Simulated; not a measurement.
## Relaxing Zr3Bi

Theory: DFT PBE, scalar-relativistic, plane waves, PAW.

Zr3Bi was placed on the BiF3 (D0_3) structure type (Fm-3m, No. 225), with Zr in place of F, at a guessed volume.

The final relaxation ran on this input, with the default PAW datasets:

```yaml
crystal:
  lattice:
    - [0.0, 3.5824126129, 3.5824126129]
    - [3.5824126129, 0.0, 3.5824126129]
    - [3.5824126129, 3.5824126129, 0.0]
  atoms:
    - { symbol: Zr, position: [0.5, 0.5, 0.5] }
    - { symbol: Zr, position: [0.25, 0.25, 0.25] }
    - { symbol: Zr, position: [0.75, 0.75, 0.75] }
    - { symbol: Bi, position: [0.0, 0.0, 0.0] }
basis:
  ecutwfc: 420
kpoints:
  mp_grid: { grid: [12, 12, 12] }
hamiltonian:
  xc: pbe
scf:
  occupations: { method: gaussian, width: 0.1 }
output:
  forces: true
  stress: true
  eigenvalues: true
relax:
  adjacent_minimum: "off"
  f_tol: 0.01
  max_steps: 80
  cell: { stress_tol: 0.05 }
```

Launched as:

```bash
dft run input.yaml --threads 1 --pin off --max-ram 2560MiB --backend cpu --events-out ev --progress --plain --runs-dir out
```

The run took 43 s on 1 thread of Arm Neoverse V2, on a shared host, peak memory 0.48 GiB.

End of the output:

```
SCF converged after 7 iterations
Free energy (F): -24948.195868 eV
Harris-Foulkes:  -24948.195868 eV  (|F-HF|=0.00e0)
Internal energy: -24948.168129 eV  (E = F + TS)
E sigma→0 (E₀):  -24948.181999 eV
Entropy (-TS):   -0.027739 eV (-6.935 meV/atom)
Fermi energy:    14.884761 eV
--- Per-component energies (eV) ---
  E_band       = -293.878485
  E_kinetic    = 1306.484591
  E_local      = -3078.717477  (includes V_loc(G=0)·N_el)
  E_nonlocal   = 803.356339
  E_hartree    = 961.821068
  E_xc         = -635.972516
  E_vxc        = -717.302831  (∫ρ·V_xc dr)
  E_paw        = -19528.699115  (= ΣΔE_a)
  E_vpaw       = -531.340876  (= ΣTr[D̂ρ^β])
  E_aug_tail   = -0.000367  (compensation charges beyond the density's cutoff)
  E_ewald      = -4776.440652
  E_smearing   = -0.027739  (= −TS)
  E_closure    =  0.000000  (closes the sum)
  Σ components = -24948.195868   (vs F -24948.195868, Δ=0.00e0)
--- Forces (eV/Å), atoms counted from 1 ---
  atom   1  Zr     0.00000000     0.00000000     0.00000000
  atom   2  Zr     0.00000000     0.00000000     0.00000000
  atom   3  Zr     0.00000000     0.00000000     0.00000000
  atom   4  Bi     0.00000000     0.00000000     0.00000000
  max |Σ_I F_I| component: 4.16e-17 eV/Å
--- Stress (GPa, compression-positive) ---
       -0.001489       0.000000       0.000000
        0.000000      -0.001489       0.000000
        0.000000       0.000000      -0.001489
  P = ⅓ Tr σ = -0.0015 GPa (-0.015 kbar)
--- Relaxed structure (3 steps of the walk, 2 accepted, 1 SCFs on fresh bases) ---
  F+E_penalty+E_count = -24948.19586806 eV   max|allowed force component| = 9.830e-17 eV/Å   (the final SCF, on the basis selected at the relaxed cell)
  cell:  # Å, volume = 92.2117 Å³
    - [0.000000, 3.585795, 3.585795]
    - [3.585795, 0.000000, 3.585795]
    - [3.585795, 3.585795, 0.000000]
  atoms:
    - { symbol: Zr, position: [0.5, 0.5, 0.5] }
    - { symbol: Zr, position: [0.25, 0.25, 0.25] }
    - { symbol: Zr, position: [0.750000, 0.750000, 0.750000] }
    - { symbol: Bi, position: [0.000000, 0.000000, 0.000000] }
```

Total energies depend on the potentials used, so only differences within one code and one set of settings carry meaning.

The result has space group Fm-3m (No. 225). Zr on Wyckoff site b (1 atom of the primitive cell) is coordinated by 8 Zr at 3.11 Å and 6 Bi at 3.59 Å; Zr on Wyckoff site c (2 atoms of the primitive cell) has 4 Bi at 3.11 Å, 4 Zr at 3.11 Å and 6 Zr at 3.59 Å; Bi is coordinated by 8 Zr at 3.11 Å and 6 Zr at 3.59 Å.

Against the elements it lies at -0.03 eV/atom. Energies over the elements count from the elements' standard structures at the same level, with no empirical corrections.

For metals, differences of a few meV/atom aren't resolved. Spin–orbit coupling is left out.

Symmetry constrained the relaxation, so the result can be a saddle point.